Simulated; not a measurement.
# CHB (singlet): the correlation ladder at distance B1–C2 = 2.530 Å, 6-31G

The task here is to estimate one member of a computed series from the others.

Method: 6-31G, core rule «outside noble gas», up to 2 orbitals frozen; program: unnamed code, Gaussian basis.

The runs, in order: UHF; CCSD(T) on RHF; CCSD(T) on UHF; BCCD(T) on RHF; CISD; CCSDT(Q) on RHF; CCSDT(Q) on UHF; CCSDTQ on RHF; CCSDTQ on UHF; CASSCF and MRCISD+Q, 2 electrons in 2 orbitals; CASSCF and NEVPT2, 2 electrons in 2 orbitals; CASSCF and MRCISD+Q, 8 electrons in 9 orbitals; CASSCF and NEVPT2, 8 electrons in 9 orbitals; Full CI.

20 further runs of the same task are left out: 17 that didn't finish, 3 set aside as unsound or not needed.

**What is computed**

The geometry derives from a PBE0/def2-TZVP stationary point (not a proven minimum). One bond is set to the value named and the two fragments are kept rigid.

3 atoms, charge 0, spin multiplicity 1.

Atoms are counted from 1 here; the program's logs count them from 0.

Bond lengths: C2–H3 1.083 Å.

Coordinates:

```xyz
3

B     0.0000    0.1775    1.4033
C     0.0000   -0.1982   -1.0987
H     0.0000    0.4587   -1.9599
```

The first run:

File in.yaml:

```yaml
crystal:
  periodic: [false, false, false]
  atoms:
    - {symbol: B, position_ang: [0.000000, 0.177478, 1.403294]}
    - {symbol: C, position_ang: [0.000000, -0.198242, -1.098652]}
    - {symbol: H, position_ang: [0.000000, 0.458664, -1.959869]}
basis:
  gaussian: {orbitals: 6-31G}
magnetization: {spin_polarized: true, initial_magnetization: 0}
hamiltonian: {xc: hf}
output: {orbitals: {seedname: orbitals}}
```

Started as:

```sh
dft run in.yaml --threads 1 --pin off --events-out ev --progress --plain --max-ram 2393MiB
```

Among the steps run: UHF; CCSD(T) on RHF; CCSD(T) on UHF; BCCD(T) on RHF; CISD; CCSDT(Q) on RHF; CCSDT(Q) on UHF; CCSDTQ on RHF; CCSDTQ on UHF; CASSCF and MRCISD+Q, 2 electrons in 2 orbitals; CASSCF and NEVPT2, 2 electrons in 2 orbitals; CASSCF and MRCISD+Q, 8 electrons in 9 orbitals; CASSCF and NEVPT2, 8 electrons in 9 orbitals; Full CI.

One table of the session follows, with a row left open; its other results are not shown here.

| method | from FCI (kcal/mol) |
| --- | --- |
| RHF | ? |
| RMP2 | +37.37 |
| CISD | +16.54 |
| RCCSD | +6.22 |
| RCCSD(T) | +1.99 |
| BCCD(T) | +2.25 |
| RCCSDT | +0.96 |
| RCCSDT(Q) | +0.06 |
| RCCSDTQ | +0.06 |
| CASSCF pair | +75.84 |
| NEVPT2 pair | +27.77 |
| FCI | 0 |

Q: Estimate the row for RHF from the others.

**Answer.** from FCI (kcal/mol): +107.80. In the column «from FCI (kcal/mol)» it is the highest.

Among the levels timed on like hardware and quicker than the yardstick, those that no quicker one beats, quickest first: NEVPT2 pair (0.33 s, +27.77 kcal/mol); CISD (0.39 s, +16.54 kcal/mol); RCCSD(T) (0.81 s, +1.99 kcal/mol); RCCSDT(Q) (1.6 s, +0.06 kcal/mol).

Not comparable, so not listed: CASSCF and MRCISD+Q, 2 electrons in 2 orbitals (they don't share determinant, frozen orbitals or solution with the rows shown, or repeat one).

Caveats from the session: The yardstick is full CI for this spin, exact in this basis with these frozen cores. Left out of the table: CASSCF valence, NEVPT2 valence, MRCISD valence, MRCISD+Q valence (the active space lost an orbital or holds another state than full CI finds). Left out of the table: UHF, UMP2, UCCSD, UCCSD(T), UCCSDT, UCCSDT(Q), UCCSDTQ (another determinant or state than the rows shown). Warnings in the runs' records: large difference, lower state, passed over end.

Cost: 14 timed runs behind this (inputs of 3 atoms) took 0.33 to 70 s of wall time each (median 2.2 s), on one thread of Arm Neoverse V1. Of these: BCCD(T)/6-31G, 0.9 s; CCSD(T)/6-31G (2 runs), 0.81 to 2.9 s each; CCSDT(Q)/6-31G (2 runs), 1.6 to 8 s each; CCSDTQ/6-31G (2 runs), 15 to 70 s each. This isn't a like-for-like benchmark. The hosts were shared with other jobs. The program was a development build.
